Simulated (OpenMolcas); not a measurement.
# [NO2]− (nitrite), step by step, part 2 of 2

OpenMolcas 26.06. The steps go on from the part before.

## 5. The energy at SC-NEVPT2(4,4)/STO-3G (run 4)

Input file step4.input:

```
* NO2 NEVPT2

&GATEWAY
  BASLIB=$CurrDir
  COORD
  3
  angstrom
  O        1.053618       1.369057       0.731334
  N        1.056528       0.131007       0.595704
  O       -0.648590      -0.747260      -0.439610
  BASIS=STO-3G
  GROUP=NoSym

&SEWARD

&RASSCF
  FILEORB=$CurrDir/step2.RasOrb
  SPIN=1
  NACTEL=4 0 0
  INACTIVE=10
  RAS2=4
  ORBLISTING=Nothing

&CASPT2
  SC-NEVPT2
  FROZEN=3
```

The basis set STO-3G is read from a file made from the Basis Set Exchange's data (not shown).

Launch:

```bash
export MOLCAS_MEM=1860
pymolcas step4.input > step4.log
```

The log of the run, shortened:

```text
--- Start Module: gateway ---
[...]
--- Stop Module: gateway /rc=_RC_ALL_IS_WELL_ ---
[...]
      Basis functions           15
[...]
--- Start Module: rasscf ---
[...]
      Number of active orbitals                  4
[...]
      Spin quantum number                      0.0
[...]
      Active orbitals                            4
[...]
      Number of CSFs                            20
[...]
      Number of root(s) required                 1
[...]
      Convergence after  4 iterations
[...]
      printout of CI-coefficients larger than  0.05 for root  1
      energy=    -201.160705
      conf/sym  1111     Coeff  Weight
             1  2200  -0.64813 0.42008
             6  2020   0.52580 0.27646
            10  udud   0.33891 0.11486
            14  0202   0.30362 0.09218
            15  uudd  -0.14677 0.02154
            20  0022  -0.27254 0.07428
      Natural orbitals and occupation numbers for root  1
      sym 1:   1.530141   1.161457   0.838557   0.469846
      ************************************************************************************************************************
      *                                                    Final results                                                     *
[...]
::    RASSCF root number  1 Total energy:   -201.16070489
[...]
      Total electronic charge=   24.000000
      Total            charge=   -1.000000
[...]
      Dipole Moment (debye):
      Origin of the operator (angstrom)=    0.4625    0.2561    0.2828
                   X= -1.7919E+00               Y= -1.1432E+00               Z= -1.1125E+00           Total=  2.3991E+00
      Center of Charge (angstrom)
[...]
--- Stop Module: rasscf /rc=_RC_ALL_IS_WELL_ ---
--- Start Module: caspt2 ---
[...]
 ###    WARNING: User changed nr of frozen orbitals.                         ###
 ###############################################################################
[...]
      E2 (Variational):          -0.0671486080
[...]
      E2 (Variational):          -0.0669308866
      Total energy:            -201.2276357746
[...]
      Reference weight:           0.97222
[...]
::    SC-NEVPT2 Root  1     Total energy:   -201.22763577
[...]
--- Stop Module: caspt2 /rc=_RC_ALL_IS_WELL_ ---
[...]
```

Wall time 1.6 s (1 thread of Arm Neoverse V1, shared host); peak memory 0.37 GiB.

## 6. The energy at MRCI(4,4)/STO-3G (run 5)

Input file step5.inp:

```
&gateway
 baslib = $CurrDir
 coord
 3
 angstrom
 O        1.053618       1.369057       0.731334
 N        1.056528       0.131007       0.595704
 O       -0.648590      -0.747260      -0.439610
 basis = STO-3G
 group = NoSym

&seward

&rasscf
 fileorb = $CurrDir/step2.RasOrb
 spin = 1
 nactel = 4 0 0
 inactive = 10
 ras2 = 4
 orblisting = Nothing

&motra
 lumorb
 frozen = 3

&guga
 electrons = 18
 spin = 1
 inactive = 7
 active = 4
 ciall = 1

&mrci
 sdci
```

The basis set STO-3G is read from a file made from the Basis Set Exchange's data (not shown).

Launch:

```bash
export MOLCAS_MEM=1860
pymolcas step5.inp > step5.log
```

The log of the run, shortened:

```text
--- Start Module: gateway ---
[...]
--- Stop Module: gateway /rc=_RC_ALL_IS_WELL_ ---
[...]
      Basis functions           15
[...]
      Number of active orbitals                  4
[...]
      Spin quantum number                      0.0
[...]
      Active orbitals                            4
[...]
      Number of CSFs                            20
[...]
      Number of root(s) required                 1
[...]
      Convergence after  4 iterations
[...]
      printout of CI-coefficients larger than  0.05 for root  1
      energy=    -201.160705
      conf/sym  1111     Coeff  Weight
             1  2200  -0.64813 0.42008
             6  2020   0.52580 0.27646
            10  udud   0.33891 0.11486
            14  0202   0.30362 0.09218
            15  uudd  -0.14677 0.02154
            20  0022  -0.27254 0.07428
      Natural orbitals and occupation numbers for root  1
      sym 1:   1.530141   1.161457   0.838557   0.469846
      ************************************************************************************************************************
      *                                                    Final results                                                     *
[...]
::    RASSCF root number  1 Total energy:   -201.16070489
[...]
      Dipole Moment (debye):
      Origin of the operator (angstrom)=    0.4625    0.2561    0.2828
                   X= -1.7919E+00               Y= -1.1432E+00               Z= -1.1125E+00           Total=  2.3991E+00
      Center of Charge (angstrom)
[...]
      *** WARNING: Default frozen orbitals is overwritten by user input.
      *** Default values:   3
[...]
--- Start Module: guga ---
[...]
--- Stop Module: guga /rc=_RC_ALL_IS_WELL_ ---
--- Start Module: mrci ---
[...]
       (But an ACPF correction will be computed)
       USE THE DEFAULT ACPF G-VALUE GFAC=  0.11111111111111110
[...]
                      CI ENERGY:  -201.24650125
[...]
                ACPF CORRECTION:    -0.00462738
[...]
      Total electronic charge=   24.000000
      Total            charge=   -1.000000
[...]
     ACPF CORRECTION:     -0.00462738
[...]
  CI State   1     Total energy:   -201.24650125     QDav:     -0.00524114     QACPF:     -0.00462738
[...]
--- Stop Module: mrci /rc=_RC_ALL_IS_WELL_ ---
[...]
```

Wall time 3.3 s (1 thread of Arm Neoverse V1, shared host); peak memory 0.37 GiB.

## 7. Summary of results

What follows sums up all 2 parts.

```
                                                                quantity                value
                                         run 1, UHF/STO-3G: total energy        -201.08691 Eh
                                          run 1, UHF/STO-3G: HOMO energy              4.83 eV
                                          run 1, UHF/STO-3G: LUMO energy             16.24 eV
run 1, UHF/STO-3G: HOMO–LUMO gap (to an unbound level, set by the basis)             11.41 eV
                                                 run 1, UHF/STO-3G: ⟨S²⟩                1.756
                                 run 2, CASSCF(4,4)/STO-3G: total energy        -201.16070 Eh
                              run 4, SC-NEVPT2(4,4)/STO-3G: total energy        -201.22764 Eh
                                   run 5, MRCI(4,4)/STO-3G: total energy        -201.24650 Eh
                                               run 3, CASPT2(4,4)/STO-3G  no result (crashed)
```

**Reading.** ⟨S²⟩ (run 1, UHF/STO-3G) is 1.76 where a pure singlet has 0.00: the reference is spin-contaminated. The run (run 1, UHF/STO-3G) may have ended on a state above the lowest. The HOMO (run 1, UHF/STO-3G) lies at positive energy, 4.83 eV: the electron is unbound at this level or held by a compact basis; values depend on the basis. Mulliken charges (run 4, SC-NEVPT2(4,4)/STO-3G) of the CASSCF density run from -0.47 on O1 to -0.12 on O3; they depend strongly on the basis. Mulliken charges (run 5, MRCI(4,4)/STO-3G) of the CASSCF density run from -0.47 on O1 to -0.12 on O3; they depend strongly on the basis. 1 of the 5 runs did not end normally.
